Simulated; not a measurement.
A nudged elastic band was laid between two geometries of CH₃SSi (6 atoms, charge -1, multiplicity 1).

Method: RKS PBE-D4/def2-SVP.

```yaml
movable_images: 7
climbing_image: yes
spring: 5.0 eV/Å²
optimiser: quadratic models (default)
start_path: IDPP
force_threshold: 0.05 eV/Å
iteration_limit: 55
end_points: relaxed
```

Initial state:

```xyz
6
Properties=species:S:1:pos:R:3
C -0.603 -0.017 -0.793
Si 0.457 0.011 0.598
S 2.111 -1.051 1.116
H -1.463 0.675 -0.852
H -0.473 -0.699 -1.650
H -0.028 1.080 1.581
```

Final state:

```xyz
6
Properties=species:S:1:pos:R:3
C -0.604 -0.016 -0.792
Si 0.457 0.010 0.597
S 2.111 -1.052 1.116
H -0.476 -0.698 -1.650
H -1.462 0.677 -0.851
H -0.027 1.080 1.579
```

Task: Which bonds break or form, and what moves?

Result: No bond is made or broken. The dihedral H4–C1–Si2–S3 goes from 180 to 0°. The two ends are copies of one structure, up to a mirror image or an exchange of like atoms.

Task: Give the energies along the band, and the barrier.

Result: It converged. The highest image is number 4 of 0 to 8, 112.8 kJ/mol above the ends, which have the same energy within 2 meV. A vibrational analysis at the climbing image gives one clearly imaginary mode, 690i cm⁻¹: a first-order saddle point. Limits of this set-up: an anion without diffuse functions, the dipole of an ion depends on the origin.

| image | path coordinate (Å) | energy (kJ/mol) | dihedral H4–C1–Si2–S3 (°) |
| --- | --- | --- | --- |
| 0 | 0.00 | 0.0 | 180 |
| 1 | 0.46 | 12.7 | 150 |
| 2 | 0.92 | 46.6 | 119 |
| 3 | 1.39 | 88.9 | 88 |
| 4 | 1.85 | 112.8 | 55 |
| 5 | 2.31 | 88.9 | 32 |
| 6 | 2.77 | 46.6 | 18 |
| 7 | 3.23 | 12.7 | 8 |
| 8 | 3.69 | 0.0 | 0 |

Task: What is the geometry of the highest image?

Result: 
```xyz
6
Properties=species:S:1:pos:R:3
C -0.747 0.364 -0.816
Si 0.415 0.082 0.532
S 1.436 -1.461 1.385
H -1.625 -0.316 -0.649
H -0.261 -0.038 -1.746
H 0.782 1.369 1.293
```

Task: What are the harmonic wavenumbers there?

Result: 690i, 259, 366, 545, 586, 692, 825, 866, 1270, 1953, 2880, 2932 cm⁻¹.

The run took 3.9 min on 1 thread of Intel(R) Xeon(R) Processor @ 2.50GHz (Skylake/Cascade Lake) (shared host), peak memory 0.12 GiB.
